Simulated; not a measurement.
System: CH, charge 1, multiplicity 1. SMILES of the parent species: [CH]
Geometry: optimised at B3LYP-D3(BJ)/def2-TZVP.

Computed values are from the program. Correlated levels leave the core frozen; radicals and triplets are spin-unrestricted; no spin-orbit term is included. Non-relativistic. CBS(X,Y): correlation extrapolated as X^-3; Hartree-Fock from the larger set (for Q and 5 zeta extrapolated as (X+1)exp(-9√X)).

- total energy: -38.0334 Eh at CCSD(T)/CBS(cc-pVQZ,cc-pV5Z)
- zero-point energy: 4.0 kcal/mol at B3LYP-D3(BJ)/def2-TZVP, harmonic
- highest harmonic wavenumber: 2800 cm⁻¹ at B3LYP-D3(BJ)/def2-TZVP
- entropy, 298 K, 1 atm: 41.0 cal/(mol K), RRHO at B3LYP-D3(BJ)/def2-TZVP
- T1 diagnostic: 0.011 at CCSD/cc-pV5Z

In the largest basis the Hartree-Fock reference is not the lowest determinant (it is unstable), so HF and MP2 rows are strained.
